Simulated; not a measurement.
Input file:

```yaml
crystal:
  periodic: [false, false, false]
  atoms:
    - {symbol: B, position_ang: [0.000000, 0.000000, 0.000000]}
    - {symbol: O, position_ang: [0.000000, 0.000000, 1.200581]}
basis:
  gaussian: {orbitals: 6-31G}
magnetization: {spin_polarized: false, initial_magnetization: 3}
correlation: {method: fic_mrcisd_q, electrons: valence, active_space: {window: {electrons: 5, orbitals: 5}, states: [{multiplicity: 4, weights: [-1, 1]}]}}
```

```sh
$ dft run in.yaml --threads 1 --pin off --events-out ev --progress --plain --max-ram 2393MiB
```

Question: One thing in this input was set wrong on purpose, beside settings that are merely unusual. What is the gravest fault, and what does the program do?

Answer: Impossible set of states or weights. How the run ends: refused.
```
Error: set 0 asks for 2 states and needs as many positive weights; it has [-1.0, 1.0]
```

Timing: the run behind this (2 atoms in its input) lasted 0.03 s of wall time on one thread of Arm Neoverse V1. The host was shared, and the program was a development build.
